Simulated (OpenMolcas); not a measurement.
# A workflow on triplet CHO+

Aim: a single-point energy (UHF/STO-3G), then a single-point energy (CASSCF(2,2)/STO-3G), then the energy (CASPT2(2,2)/STO-3G), then a single-point energy (SC-NEVPT2(2,2)/STO-3G), then the energy (MRCI(2,2)/STO-3G) of triplet CHO+. 

The calculation is run with OpenMolcas 26.06.

2 further runs of the same task are left out: 2 set aside as unsound or not needed.

## 1. The structure to begin with

CHO+: 3 atoms, total charge +1, spin state triplet. SMILES of the parent species: `C#[O+]`. The shape is that of a GFN2-xTB optimisation. That shape belongs to the parent species and isn't relaxed for this state.

Bond lengths: C1–O2 1.091 Å, C1–H3 1.098 Å. Angles: O2–C1–H3 179.9°.

## 2. A single-point energy at UHF/STO-3G (run 1)

Input file step1.input:

```
&GATEWAY
  BasLib=$CurrDir
  Coord
  3
  bohr
  C      0.00124722     0.00449755     0.00151178
  O      0.31029303     2.00447029     0.39134338
  H     -0.31154025    -2.00896784    -0.39285516
  Basis=STO-3G
  Group=NoSym

&SEWARD

&SCF
  UHF
  Charge=1
  Spin=3
  Scramble=0.25
  PrOrbitals=1 1
```

The basis set STO-3G is read from a file made from the Basis Set Exchange's data (not shown).

Run with:

```bash
export MOLCAS_MEM=1860
pymolcas step1.input > step1.log
```

The program printed, shortened:

```text
--- Start Module: gateway ---
[...]
--- Stop Module: gateway /rc=_RC_ALL_IS_WELL_ ---
--- Start Module: seward ---
[...]
      Basis functions           11
--- Stop Module: seward /rc=_RC_ALL_IS_WELL_ ---
--- Start Module: scf ---
[...]
       Convergence after  22 Iterations
[...]
::    Total SCF energy                               -111.2302698865
[...]
      Total spin, S                                     1.0044059051
[...]
      Total electronic charge=   14.000000
      Total            charge=    1.000000
[...]
      Dipole Moment (debye):
      Origin of the operator (angstrom)=    0.0851    0.5490    0.1073
                   X= -4.4488E-01               Y= -2.8710E+00               Z= -5.6046E-01           Total=  2.9589E+00
      Center of Charge (angstrom)
[...]
--- Stop Module: scf /rc=_RC_ALL_IS_WELL_ ---
[...]
```

Run time: 1.5 s. Hardware: 1 thread of Arm Neoverse V2, shared host; peak memory 0.37 GiB.

## 3. A single-point energy at CASSCF(2,2)/STO-3G (run 2)

Input file step2.inp:

```
* CHO CASSCF
>>> EXPORT MOLCAS_PRINT=2

&GATEWAY
 BASLIB
 $CurrDir
 COORD
 3
 bohr
 C      0.00124722     0.00449755     0.00151178
 O      0.31029303     2.00447029     0.39134338
 H     -0.31154025    -2.00896784    -0.39285516
 BASIS
 STO-3G
 GROUP
 NoSym

&SEWARD

&RASSCF
 FILEORB
 $CurrDir/step1.UnaOrb
 SPIN
 3
 NACTEL
 2 0 0
 INACTIVE
 6
 RAS2
 2
 ORBLISTING
 Nothing
 ORBAPPEAR
 Compact
```

The basis set STO-3G is read from a file made from the Basis Set Exchange's data (not shown).

Run with:

```bash
export MOLCAS_MEM=1860
pymolcas step2.inp > step2.log
```

The program printed, shortened:

```text
--- Start Module: gateway ---
[...]
--- Stop Module: gateway /rc=_RC_ALL_IS_WELL_ ---
--- Start Module: seward ---
[...]
      Basis functions           11
--- Stop Module: seward /rc=_RC_ALL_IS_WELL_ ---
--- Start Module: rasscf ---
[...]
      Number of active orbitals                  2
[...]
      Spin quantum number                      1.0
[...]
      Active orbitals                            2
[...]
      Number of CSFs                             1
[...]
      Number of root(s) required                 1
[...]
      Convergence after  6 iterations
[...]
      printout of CI-coefficients larger than  0.05 for root  1
      energy=    -111.226223
      conf/sym  11     Coeff  Weight
             1  uu   1.00000 1.00000
      Natural orbitals and occupation numbers for root  1
      sym 1:   1.000000   1.000000
      ************************************************************************************************************************
      *                                                    Final results                                                     *
[...]
::    RASSCF root number  1 Total energy:   -111.22622267
[...]
      Total electronic charge=   14.000000
      Total            charge=    1.000000
[...]
      Dipole Moment (debye):
      Origin of the operator (angstrom)=    0.0851    0.5490    0.1073
                   X= -4.4626E-01               Y= -2.8805E+00               Z= -5.6233E-01           Total=  2.9686E+00
      Center of Charge (angstrom)
[...]
--- Stop Module: rasscf /rc=_RC_ALL_IS_WELL_ ---
[...]
```

Run time: 1.4 s. Hardware: 1 thread of Arm Neoverse V2, shared host; peak memory 0.37 GiB.

## 4. A single-point energy at CASPT2(2,2)/STO-3G (run 3)

Input file step3.input:

```
&GATEWAY
 BasLib = $CurrDir
 Coord
 3
 bohr
 C      0.00124722     0.00449755     0.00151178
 O      0.31029303     2.00447029     0.39134338
 H     -0.31154025    -2.00896784    -0.39285516
 Basis = STO-3G
 Group = NoSym

&SEWARD

&RASSCF
 FileOrb = $CurrDir/step2.RasOrb
 Spin = 3
 Nactel = 2 0 0
 Inactive = 6
 Ras2 = 2
 OrbListing = Nothing
 OrbAppear = Compact

&CASPT2
 Imaginary = 0.1
 Frozen = 2
```

The basis set STO-3G is read from a file made from the Basis Set Exchange's data (not shown).

Run with:

```bash
export MOLCAS_MEM=1860
pymolcas step3.input > step3.log
```

The program printed, shortened:

```text
--- Start Module: gateway ---
[...]
--- Stop Module: gateway /rc=_RC_ALL_IS_WELL_ ---
[...]
      Basis functions           11
[...]
--- Start Module: rasscf ---
[...]
      Number of active orbitals                  2
[...]
      Spin quantum number                      1.0
[...]
      Active orbitals                            2
[...]
      Number of CSFs                             1
[...]
      Number of root(s) required                 1
[...]
      Convergence after  4 iterations
[...]
      printout of CI-coefficients larger than  0.05 for root  1
      energy=    -111.226223
      conf/sym  11     Coeff  Weight
             1  uu   1.00000 1.00000
      Natural orbitals and occupation numbers for root  1
      sym 1:   1.000000   1.000000
      ************************************************************************************************************************
      *                                                    Final results                                                     *
[...]
::    RASSCF root number  1 Total energy:   -111.22622267
[...]
      Total electronic charge=   14.000000
      Total            charge=    1.000000
[...]
      Dipole Moment (debye):
      Origin of the operator (angstrom)=    0.0851    0.5490    0.1073
                   X= -4.4623E-01               Y= -2.8805E+00               Z= -5.6233E-01           Total=  2.9686E+00
      Center of Charge (angstrom)
[...]
--- Stop Module: rasscf /rc=_RC_ALL_IS_WELL_ ---
--- Start Module: caspt2 ---
[...]
 ###    WARNING: User changed nr of frozen orbitals.                         ###
 ###############################################################################
[...]
      E2 (Variational):          -0.0592921308
      Total energy:            -111.2855148043
[...]
      Reference weight:           0.97494
[...]
::    CASPT2 Root  1     Total energy:   -111.28551480
[...]
--- Stop Module: caspt2 /rc=_RC_ALL_IS_WELL_ ---
[...]
```

Run time: 1.4 s. Hardware: 1 thread of Arm Neoverse V2, shared host; peak memory 0.37 GiB.

(Part 1 of 2 ends here.)
